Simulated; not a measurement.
Species: Si, charge 0, multiplicity 3.

Basis-set convergence of Hartree-Fock and CCSD correlation energies (hartree) with the program. Correlated levels leave the core frozen unless marked. UHF or UKS for open shells. Spin-orbit coupling is left out. No relativistic terms.

```
basis        functions       E(HF)  E(corr, CCSD)
-----------  ---------  ----------  -------------
def2-SVPD           24  -288.75424       -0.06623
def2-TZVPPD         48  -288.85092       -0.07458
def2-QZVPPD         76  -288.85873       -0.07680
```

Extrapolating the two largest sets (X = 3 and 4) as X^-3: E(corr) = (64·(-0.07680) - 27·(-0.07458))/37 = -0.0784 Eh, an estimate of the basis-set limit. The largest set recovers 97.9 % of it, the smallest 84.5 %.
